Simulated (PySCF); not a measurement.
**Electric properties by functional and basis**

Species: C4H5NO.
Atom-mapped SMILES: `[CH3:1][C@@:2]1([C:3]#[N:4])[CH2:5][O:6]1` (hydrogens: H7, H8, H9 on C1; H10, H11 on C5)

Structure used (PBE0-D3(BJ)/def2-SVP), in Å, numbered top down from 1:
```xyz
11
C4H5NO angstrom
C     -0.937   -1.044   -0.106
C      0.072    0.054   -0.317
C     -0.444    1.409   -0.167
N     -0.876    2.474   -0.034
C      1.512   -0.155   -0.088
O      0.979   -0.111   -1.388
H     -0.455   -2.017   -0.271
H     -1.343   -1.010    0.915
H     -1.769   -0.939   -0.816
H      2.144    0.693    0.203
H      1.839   -1.141    0.266
```

PySCF, dipoles from the SCF density, polarisabilities from static response with core orbitals frozen. Isolated species at its PBE0-D3(BJ)/def2-SVP geometry, gas phase.

Question: Compare the levels for these properties.

Answer: 

| level | μ (D) | α (au) | anisotropy (au) |
| --- | --- | --- | --- |
| LDA/def2-SVPD | 4.029 | 55.94 | 20.09 |
| PBE/def2-SVPD | 3.933 | 55.43 | 20.05 |
| B3LYP/def2-SVPD | 4.023 | 53.95 | 19.09 |
| PBE0/def2-SVPD | 4.028 | 53.36 | 18.98 |
| BHandHLYP/def2-SVPD | 4.134 | 52.09 | 18.20 |
| CAM-B3LYP/def2-SVPD | 4.068 | 53.15 | 18.34 |
| wB97X-D/def2-SVPD | 4.076 | 53.31 | 18.51 |
| LC-wPBE/def2-SVPD | 4.061 | 51.90 | 17.75 |
| HF/def2-SVPD | 4.298 | 50.47 | 17.45 |
| PBE0/6-31G* | 3.900 | 44.83 | 22.06 |
| PBE0/def2-SVP | 3.869 | 45.38 | 20.80 |
| PBE0/6-31+G* | 4.100 | 50.78 | 21.58 |
| PBE0/aug-cc-pVDZ | 4.042 | 54.62 | 19.75 |
| PBE0/def2-TZVP | 4.023 | 51.84 | 20.77 |
| PBE0/def2-TZVPD | 4.043 | 54.62 | 19.59 |

The anisotropy is √(½[(α1 − α2)² + (α2 − α3)² + (α3 − α1)²]). The dipole runs from 3.87 D (PBE0/def2-SVP) to 4.30 D (HF/def2-SVPD). No reference polarisability is at hand; against PBE0 in the largest diffuse basis at hand (def2-TZVPD) the other PBE0 rows deviate by 6-31G* -18%, def2-SVP -17%, 6-31+G* -7%, def2-SVPD -2%, aug-cc-pVDZ 0%, def2-TZVP -5%. In one basis (def2-SVPD) the functionals order the polarisability from HF (lowest) to LDA (highest), a spread of 11%. With PBE0 the polarisability is 47.35 au without diffuse functions (mean of 6-31G*, def2-SVP and def2-TZVP) and 53.35 au with them (mean of 6-31+G*, def2-SVPD, aug-cc-pVDZ and def2-TZVPD).

Timing: 15 timed runs behind this (inputs of 11 atoms) took 7.6 s to 2.6 min of wall time each (median 81 s), on one thread (processor not recorded). For example: TDDFT PBE0/6-31G*, 7.6 s; TDDFT HF/def2-SVPD, 23 s; TDDFT PBE0/def2-TZVPD, 41 s; TDDFT LDA/def2-SVPD, 90 s; TDDFT CAM-B3LYP/def2-SVPD, 1.9 min; TDDFT BHandHLYP/def2-SVPD, 2.6 min. This isn't a like-for-like benchmark.
